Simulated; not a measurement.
Input file for the program: R-CCSD(T)/def2-TZVPPD on SiH4 (SMILES [SiH4]) with ghost functions, monomers drawn apart or pushed together. Files ending in .json are basis or fitting sets from the Basis Set Exchange.

Input:
```yaml
crystal:
  periodic: [false, false, false]
  atoms:
    - {symbol: Si, position_ang: [0.00474387, -0.08228078, 0.19729922]}
    - {symbol: H, position_ang: [0.31397630, -0.62958426, -1.14309886]}
    - {symbol: H, position_ang: [-1.42185911, 0.30733567, 0.25608056]}
    - {symbol: H, position_ang: [0.85178177, 1.10246107, 0.45833281]}
    - {symbol: H, position_ang: [0.27391406, -1.11349795, 1.22468440]}
basis:
  gaussian:
    orbitals: def2-TZVPPD.json
    ghost_atoms:
      - {symbol: As, position_ang: [0.12115030, 0.50330607, 4.67290482]}
      - {symbol: H, position_ang: [-0.61696526, 1.09383253, 5.87060342]}
      - {symbol: H, position_ang: [-0.71389444, -0.77138272, 4.71591126]}
      - {symbol: H, position_ang: [-0.84107778, 1.16156360, 3.68936525]}
magnetization: {spin_polarized: false}
correlation: {method: ccsd_t, electrons: outside_noble_gas}
scf: {lower_state_search: off}
```

The head of its log:

```
Functional definition: HF
[...]
these checks for a lower state are left out or cut short: stability, starts, cluster_reference, orbital_swaps, neighbouring_geometries, increment
integrals: 1.06 GiB planned
1200 factors; integrals over basis functions are off by at most 1.2e-3 eV
mean field: 0.49 GiB planned
mean field evaluation 1: about -7924.8823 eV, gradient 1.0e1 eV
mean field evaluation 2: about -7924.8829 eV, gradient 1.0e1 eV
mean field evaluation 4: about -7925.5500 eV, gradient 3.5e-1 eV
mean field evaluation 8: about -7925.5508 eV, gradient 1.3e-5 eV
mean field -7925.55080715 eV, -291.2586200313 hartree, gradient 5.8e-7 eV, S^2 0.000000; 0 other end points of the search recorded, 0 dependent functions left out
5 core orbitals not correlated
reference -7925.55080715 eV, -291.2586200313 hartree; 4, 4 occupied and 212, 212 virtual orbitals, 1200 factors
```

**Question.** Give the final energy of this run.

**Answer.** -291.4364 hartree (reference determinant -291.2586, T1 diagnostic 0.011).
